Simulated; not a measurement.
Reactions of `ClC1(Cl)CO1`.

Computed with an electronic-structure code on PBE0-D4/def2-TZVP structures; ΔE is electronic, products minus reactants. CCSD(T)/CBS adds triple-zeta CCSD(T) − MP2 to the extrapolated MP2 energy (def2 sets, frozen cores). This one scheme is used for every species, atoms too. DFT in def2-TZVPP. No spin–orbit coupling; open shells (•) take unrestricted orbitals. Spin–orbit coupling would lower the free atoms: a little for C, Cl, O. One conformer a species, not always the lowest.

| reaction | CCSD(T)/CBS(def2) (kcal/mol) |
| --- | --- |
| `ClC1(Cl)CO1` + H–F → `FC1(Cl)CO1` + HCl | 0.0 |
| `ClC1(Cl)CO1` + H₂ → `ClC1CO1` + HCl | -21.2 |
| `ClC1(Cl)CO1` → `Cl[C@H]1O[C@@H]1Cl` | ? |
| `ClC1(Cl)CO1` → 2 C• + 2 Cl• + 2 H• + O• | 607.2 |
| `ClC1(Cl)CO1` → `OC=C(Cl)Cl` | -14.9 |

Problem. Fill in the missing values. (Estimate.)

Solution. The program gave: `ClC1(Cl)CO1` → `Cl[C@H]1O[C@@H]1Cl`: -3.0 kcal/mol.

Largest T1 diagnostic: 0.012, for `OC=C(Cl)Cl`.

Wall-clock times of runs on species here: PBE0-D4/def2-TZVP vibrational analysis (8 runs), 0.15 s to 2.4 min each. They ran on 2 to 4 threads of Arm Neoverse V1 or Arm Neoverse V2 (where recorded). Some shared hosts; development build.
